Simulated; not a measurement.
in.yaml

```yaml
crystal:
  periodic: [false, false, false]
  atoms:
    - {symbol: W, position_ang: [0.000000, -0.170624, 1.409222]}
    - {symbol: O, position_ang: [0.000000, -0.279768, -0.381991]}
    - {symbol: H, position_ang: [0.000000, 0.450392, -1.027231]}
basis:
  gaussian: {orbitals: def2-TZVPP}
total_charge: 1
magnetization: {spin_polarized: false, initial_magnetization: 2}
correlation: {method: ccsdt_q, electrons: outside_noble_gas}
```

```sh
$ dft run in.yaml --threads 2 --pin off --events-out ev --progress --plain --max-ram 23808MiB --backend cuda --devices 0, --max-vram 18GiB
```

(1) Roughly how long does this take on 2 threads of AMD EPYC 7R13 with a shared H100 80 GB, shared host, and how much host memory?

```
1262 factors; integrals over basis functions are off by at most 1.7e-7 eV
mean field evaluation 1: about -3841.3669 eV, gradient 7.3e1 eV
mean field evaluation 2: about -3841.3747 eV, gradient 7.3e1 eV
mean field evaluation 4: about -3850.9387 eV, gradient 8.3e0 eV
mean field evaluation 8: about -3851.2742 eV, gradient 7.4e-1 eV
mean field evaluation 16: about -3851.3049 eV, gradient 9.9e-2 eV
mean field evaluation 32: about -3851.3360 eV, gradient 4.2e-6 eV
mean field evaluation 64: about -3841.0075 eV, gradient 2.5e1 eV
mean field evaluation 96: about -3851.3003 eV, gradient 3.4e-1 eV
mean field evaluation 128: about -3851.3035 eV, gradient 2.1e0 eV
mean field evaluation 160: about -3851.3134 eV, gradient 1.5e0 eV
...
cycle 128  -10.81622087 eV  change    2.3e-7 eV  update   2.0e-6
cycle 129  -10.81621974 eV  change    1.1e-6 eV  update   2.0e-6
cycle 130  -10.81621977 eV  change   -3.1e-8 eV  update   2.0e-6
cycle 131  -10.81622027 eV  change   -5.0e-7 eV  update   2.0e-6
cycle 132  -10.81621935 eV  change    9.2e-7 eV  update   1.9e-6
cycle 133  -10.81621812 eV  change    1.2e-6 eV  update   1.9e-6
cycle 134  -10.81621778 eV  change    3.5e-7 eV  update   1.8e-6
cycle 135  -10.81621725 eV  change    5.2e-7 eV  update   1.7e-6
cycle 136  -10.81621981 eV  change   -2.6e-6 eV  update   1.6e-6
cycle 137  -10.81621968 eV  change    1.4e-7 eV  update   1.3e-6
perturbative correction -0.03035681 eV, -0.0011155923 hartree
Total energy: -3862.18258261 eV, -141.9325920294 hartree
```

## Answers

(1) 2.7 min wall and 1.7 GiB.
